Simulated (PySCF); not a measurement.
Predicted microwave data (PBE0-D3(BJ)/def2-SVP geometry optimisation, gas phase (PySCF)) for one isomer of [C4H4F]+:

* Rotational constants: A = 12691, B = 3726, C = 2933 MHz
* Dipole components (about the centre of mass): |μa| = 2.63 D, |μb| = 1.71 D, |μc| = 0.00 D
* Inertial defect: -3.14 u·Å²
* κ: -0.84

Task: Which structure is it? (One computed conformer of each.)
A. `Cc1[cH+]c1F`
B. `[F:1][CH2:2][c+:3]1[cH:4][cH:5]1` (charge +1) with F1–C2–C3–C4 1°

Result: A. It is Cc1[cH+]c1F, an asymmetric top, point group Cs. The candidates at the same level (rigid rotor, commonest isotopes):

```csv
SMILES,A (MHz),B (MHz),C (MHz),μa (D),μb (D),μc (D),Δ (u·Å²),point group,rotor
Cc1[cH+]c1F,12691,3726,2933,2.63,1.71,0.00,-3.14,Cs,asymmetric top
FC[c+]1cc1,17302,3408,2899,5.37,1.41,0.00,-3.20,Cs,near-prolate asymmetric top
```

`FC[c+]1cc1` has A 36 % too high. In the right answer the mirror of this Cs structure is the ab plane, so μc vanishes by symmetry (the 0.01 D computed is a residue). No structure here is proved a minimum.

Of two timed runs behind this (PBE0-D3(BJ)/def2-SVP geometry optimisation; inputs of 9 atoms), the shorter needed 13 s of wall time and the longer 34 s, on one thread (processor not recorded).
